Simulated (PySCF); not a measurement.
Species: C11H15N2 (charge +1) with the pieces (SMILES) N/C=C/C=C/C=C/C=C/C=C/C=[NH2+], charge 1, multiplicity 1, gas phase, in the conformer that is s-cis at the C=C–C=NH2+ end and trans along the rest of the chain. Level: PBE-D3(BJ)/def2-SVP // PBE0-D3(BJ)/def2-SVP (PySCF).  1 Ha = 27.2114 eV.

```csv
state (all at the geometry of the parent),total energy (Ha)
"parent, N electrons",-536.40480
N − 1 electrons,-536.05602
N + 1 electrons,-536.56924
```

The Kohn–Sham HOMO–LUMO gap of the parent is 1.30 eV, and the atom farthest from the centroid lies 8.0 Å from it.

### Question
Work out the vertical ionisation energy, the vertical electron affinity and the fundamental gap. Read what the fundamental gap exceeds the Kohn–Sham gap by as a charging energy e²/C, and give C and the radius of a conducting sphere of that capacitance.

### Answer
IE = E(N − 1) − E(N) = 0.34878 Ha = 9.49 eV. EA = E(N) − E(N + 1) = 0.16444 Ha = 4.47 eV. Both are measured against an electron at rest far away. Fundamental gap IE − EA = 5.02 eV. Charging energy U = 5.02 − 1.30 = 3.72 eV. C = e²/U = 0.1602 aF·eV / 3.72 eV = 0.043 aF. A sphere has C = 4πε₀R, so R = 14.40 eV·Å / U = 3.9 Å, against 8.0 Å to the farthest nucleus. The reading is a model: it holds as far as a semilocal functional adds the electron as a classical charge, and a dielectric around the species lowers U.
